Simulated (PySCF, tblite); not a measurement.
# P₂H₃−: changes of charge, part 3 of 3

tblite 0.8.0 and PySCF 2.14.0. Atoms count from 0. Earlier steps stand in the parts before.

## (25) Single point (P2H3−): HF/ma-def2-TZVP

Geometry: PBE0-D3(BJ)/ma-def2-SVP.

What the job is given:

```
{"job": {"kind": "sp", "xc": "HF", "basis": "ma-def2-TZVP", "grid": 2}, "charge": -1, "multiplicity": 1}
P      1.246071    -0.307293     0.679265
P     -0.554622     0.179368    -0.470082
H      2.081478    -0.114169    -0.474734
H     -1.265863     1.117008     0.362730
H     -1.488551    -0.866873    -0.135354
```

Output:

```text
final grid: 39968 points
cycle   1  E = -683.1966390853  dE = -2.463e-01  |g| = 2.610e-01  |ddm| = 1.587e+00
cycle   2  E = -683.2293794026  dE = -3.274e-02  |g| = 1.147e-01  |ddm| = 6.539e-01
cycle   3  E = -683.2343413274  dE = -4.962e-03  |g| = 3.394e-02  |ddm| = 1.696e-01
cycle   4  E = -683.2351657385  dE = -8.244e-04  |g| = 9.483e-03  |ddm| = 8.089e-02
cycle   5  E = -683.2352673048  dE = -1.016e-04  |g| = 2.411e-03  |ddm| = 3.268e-02
cycle   6  E = -683.2352748658  dE = -7.561e-06  |g| = 8.034e-04  |ddm| = 1.115e-02
cycle   7  E = -683.2352756132  dE = -7.474e-07  |g| = 2.535e-04  |ddm| = 3.657e-03
cycle   8  E = -683.2352757115  dE = -9.833e-08  |g| = 7.987e-05  |ddm| = 1.519e-03
cycle   9  E = -683.2352757198  dE = -8.290e-09  |g| = 2.481e-05  |ddm| = 3.802e-04
converged SCF energy = -683.2352757198
```

Run time: 0.57 s. Hardware: 1 thread of Intel Xeon Platinum 8375C at 2.90GHz, shared host.

## (26) Single point (P2H3 radical): HF/ma-def2-TZVP

Geometry: PBE0-D3(BJ)/ma-def2-SVP, that of another charge or spin state.

What the job is given:

```
{"job": {"kind": "sp", "xc": "HF", "basis": "ma-def2-TZVP", "grid": 2}, "charge": 0, "multiplicity": 2}
P      1.246071    -0.307293     0.679265
P     -0.554622     0.179368    -0.470082
H      2.081478    -0.114169    -0.474734
H     -1.265863     1.117008     0.362730
H     -1.488551    -0.866873    -0.135354
```

Output:

```text
final grid: 39968 points
cycle   1  E = -683.2061672766  dE = -4.262e-02  |g| = 8.884e-02  |ddm| = 4.753e-01
cycle   2  E = -683.2111173227  dE = -4.950e-03  |g| = 3.369e-02  |ddm| = 1.462e-01
cycle   3  E = -683.2118921106  dE = -7.748e-04  |g| = 1.166e-02  |ddm| = 3.578e-02
cycle   4  E = -683.2121704008  dE = -2.783e-04  |g| = 3.166e-03  |ddm| = 3.379e-02
cycle   5  E = -683.2121911027  dE = -2.070e-05  |g| = 1.135e-03  |ddm| = 8.888e-03
cycle   6  E = -683.2121939043  dE = -2.802e-06  |g| = 3.985e-04  |ddm| = 3.568e-03
cycle   7  E = -683.2121942853  dE = -3.810e-07  |g| = 1.647e-04  |ddm| = 1.137e-03
cycle   8  E = -683.2121943695  dE = -8.420e-08  |g| = 8.483e-05  |ddm| = 5.442e-04
cycle   9  E = -683.2121943988  dE = -2.932e-08  |g| = 5.269e-05  |ddm| = 3.360e-04
cycle  10  E = -683.2121944146  dE = -1.581e-08  |g| = 2.576e-05  |ddm| = 3.140e-04
cycle  11  E = -683.2121944185  dE = -3.933e-09  |g| = 1.161e-05  |ddm| = 1.736e-04
converged SCF energy = -683.2121944185
```

It took 0.78 s on 1 thread of Intel Xeon Platinum 8375C at 2.90GHz, shared host.

## (27) Single point (P₂H₃−): HF/ma-def2-TZVP

Geometry: PBE0-D3(BJ)/ma-def2-SVP, that of another charge or spin state.

What the job is given:

```
{"job": {"kind": "sp", "xc": "HF", "basis": "ma-def2-TZVP", "grid": 2}, "charge": -1, "multiplicity": 1}
P      1.207412    -0.618664     0.420986
P     -0.633167    -0.002673    -0.594410
H      1.916937     0.527947    -0.063577
H     -0.871051     1.248800     0.051737
H     -1.541715    -0.750984     0.208802
```

Output:

```text
final grid: 39968 points
cycle   1  E = -683.1851366281  dE = -2.104e-01  |g| = 2.752e-01  |ddm| = 1.613e+00
cycle   2  E = -683.2209798292  dE = -3.584e-02  |g| = 1.240e-01  |ddm| = 7.164e-01
cycle   3  E = -683.2266201954  dE = -5.640e-03  |g| = 3.470e-02  |ddm| = 1.808e-01
cycle   4  E = -683.2275274104  dE = -9.072e-04  |g| = 9.991e-03  |ddm| = 8.208e-02
cycle   5  E = -683.2276421455  dE = -1.147e-04  |g| = 2.421e-03  |ddm| = 3.169e-02
cycle   6  E = -683.2276502662  dE = -8.121e-06  |g| = 7.057e-04  |ddm| = 9.249e-03
cycle   7  E = -683.2276511224  dE = -8.563e-07  |g| = 2.987e-04  |ddm| = 3.923e-03
cycle   8  E = -683.2276513115  dE = -1.891e-07  |g| = 1.166e-04  |ddm| = 2.453e-03
cycle   9  E = -683.2276513476  dE = -3.606e-08  |g| = 4.389e-05  |ddm| = 1.477e-03
cycle  10  E = -683.2276513517  dE = -4.069e-09  |g| = 1.632e-05  |ddm| = 4.909e-04
converged SCF energy = -683.2276513517
```

Wall time 0.48 s (1 thread of Intel Xeon Platinum 8375C at 2.90GHz, shared host).

## (28) Single point (P₂H₃ radical, [PH]P): HF/ma-def2-TZVP

Geometry: PBE0-D3(BJ)/ma-def2-SVP.

What the job is given:

```
{"job": {"kind": "sp", "xc": "HF", "basis": "ma-def2-TZVP", "grid": 2}, "charge": 0, "multiplicity": 2}
P      1.207412    -0.618664     0.420986
P     -0.633167    -0.002673    -0.594410
H      1.916937     0.527947    -0.063577
H     -0.871051     1.248800     0.051737
H     -1.541715    -0.750984     0.208802
```

Output:

```text
final grid: 39968 points
cycle   1  E = -683.2125282849  dE = -3.815e-02  |g| = 8.505e-02  |ddm| = 4.669e-01
cycle   2  E = -683.2180727909  dE = -5.545e-03  |g| = 3.634e-02  |ddm| = 1.449e-01
cycle   3  E = -683.2191846877  dE = -1.112e-03  |g| = 1.430e-02  |ddm| = 4.267e-02
cycle   4  E = -683.2197449433  dE = -5.603e-04  |g| = 4.411e-03  |ddm| = 4.562e-02
cycle   5  E = -683.2198001558  dE = -5.521e-05  |g| = 2.225e-03  |ddm| = 1.174e-02
cycle   6  E = -683.2198176485  dE = -1.749e-05  |g| = 1.169e-03  |ddm| = 6.786e-03
cycle   7  E = -683.2198241177  dE = -6.469e-06  |g| = 6.628e-04  |ddm| = 4.020e-03
cycle   8  E = -683.2198267344  dE = -2.617e-06  |g| = 3.801e-04  |ddm| = 2.817e-03
cycle   9  E = -683.2198277274  dE = -9.930e-07  |g| = 1.800e-04  |ddm| = 2.120e-03
cycle  10  E = -683.2198279383  dE = -2.109e-07  |g| = 6.438e-05  |ddm| = 1.208e-03
cycle  11  E = -683.2198279535  dE = -1.519e-08  |g| = 3.152e-05  |ddm| = 2.684e-04
cycle  12  E = -683.2198279571  dE = -3.555e-09  |g| = 1.492e-05  |ddm| = 1.265e-04
converged SCF energy = -683.2198279571
```

It took 0.77 s on 1 thread of Intel Xeon Platinum 8375C at 2.90GHz, shared host.

## (29) Changes of charge: HF/ma-def2-TZVP

This step combines the energies above: geometries from PBE0-D3(BJ)/ma-def2-SVP, zero-point and thermal terms from PBE0-D3(BJ)/ma-def2-SVP.

What the job is given:

```
{"job": {"kind": "rx", "dirs": [1], "geom": {"xc": "PBE0", "basis": "ma-def2-SVP", "d3": "d3bj", "grid": 1}, "hess": 1, "level": {"xc": "HF", "basis": "ma-def2-TZVP"}}, "charge": -1, "multiplicity": 1}
P      1.246071    -0.307293     0.679265
P     -0.554622     0.179368    -0.470082
H      2.081478    -0.114169    -0.474734
H     -1.265863     1.117008     0.362730
H     -1.488551    -0.866873    -0.135354
```

Output (the driver's rows laid out field by field):

```text
ionisation and electron attachment, HF/ma-def2-TZVP // PBE0-D3(BJ)/ma-def2-SVP

row 1
  change                  oxidation
  charge                  0
  multiplicity            2
  vertical_ev             0.6281
  vertical_s2             0.77
  formula                 H3P2
  smiles                  [PH]P
  kept                    yes
  pieces                  1
  point_group             C1
  adiabatic_electronic_ev 0.4204
  adiabatic_ev            0.4338
  free_energy_ev          0.4189
  s2                      0.772
  bonds_moved             1 4 1.442 1.425; 1 3 1.442 1.428
  spin_on                 0 P 1.011
  charge_moved            0 P 0.724; 1 P 0.089
  vertical_back_ev        0.2129
  relaxation_parent_ev    0.2075
  relaxation_ion_ev       0.2077
  reorganisation_ev       0.4152
```

Wall time 2.9 s (1 thread of Intel Xeon Platinum 8375C at 2.90GHz, shared host).

Energy taken up on oxidation, or given off on reduction (eV; adiabatic with zero-point energy):

```
                    change  product  vertical  adiabatic  free energy  reorganisation  ⟨S²⟩
oxidation (multiplicity 2)    [PH]P      0.63       0.43         0.42            0.42  0.77
```

A SMILES label fixes atoms and charge, not where charge and spin end up.

On oxidation to multiplicity 2 charge changes most on P0 (+0.72 e), P1 (+0.09 e); the spin sits on P0 (1.01); the bond P1–H4 goes from 1.442 to 1.425 Å.

## (30) Results

What follows sums up all 3 parts.

```
                                                quantity                                value
               strongest single infrared mode (GFN2-xTB)                2344 cm⁻¹, 272 km/mol
                            zero-point energy (GFN2-xTB)                        15.7 kcal/mol
                                             point group                                   Cs
                    rotational constants (main isotopes)                87.79, 6.15, 6.04 GHz
energy to remove an electron (B3LYP-D3(BJ)/ma-def2-TZVP)  vertical 1.78 eV, adiabatic 1.53 eV
     energy to remove an electron (CCSD(T)/ma-def2-TZVP)  vertical 1.65 eV, adiabatic 1.42 eV
         energy to remove an electron (MP2/ma-def2-TZVP)  vertical 1.72 eV, adiabatic 1.49 eV
          energy to remove an electron (HF/ma-def2-TZVP)  vertical 0.63 eV, adiabatic 0.43 eV
```

What this shows: All 9 modes are real, so the xTB geometry is a minimum. The strongest single mode, at 2344 cm⁻¹, moves mainly H2. GFN2-xTB is a fitted tight-binding method: band positions and strengths are rough. Its intensities can rank the bands wrongly. Relaxing lowered the energy by 0.207 eV in 3 steps; the close pair that moved most is P0–P1, from 2.087 to 2.191 Å (PBE0/ma-def2-SVP). At B3LYP-D3(BJ)/ma-def2-TZVP, relaxation with the zero-point term after oxidation moves the energy taken up from 1.78 eV (vertical) to 1.53 eV (adiabatic, with zero-point energy).

The anion's highest level is positive in at least one run, so there the basis alone may hold the extra electron.
